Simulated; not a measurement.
**Rock-salt CdO: TA phonon frequency at L by level of theory**

No measured value is used here.

```json
[
 {"level (code)": "LDA", "value (cm⁻¹)": "110", "cell (Å³/atom)": "12.44"},
 {"level (code)": "PBE", "value (cm⁻¹)": "(withheld)", "cell (Å³/atom)": "13.55"},
 {"level (code)": "PBEsol", "value (cm⁻¹)": "106", "cell (Å³/atom)": "12.90"}
]
```

Problem. What belongs in the gaps?

Solution. 
- PBE, value (cm⁻¹): 98

LDA, PBE, PBEsol: the solid has no gap at this level, which affects its response. Each level is taken at its own relaxed cell. The program's density-functional and Hartree–Fock values are scalar-relativistic unless marked +SOC, with PAW data made under PBE.
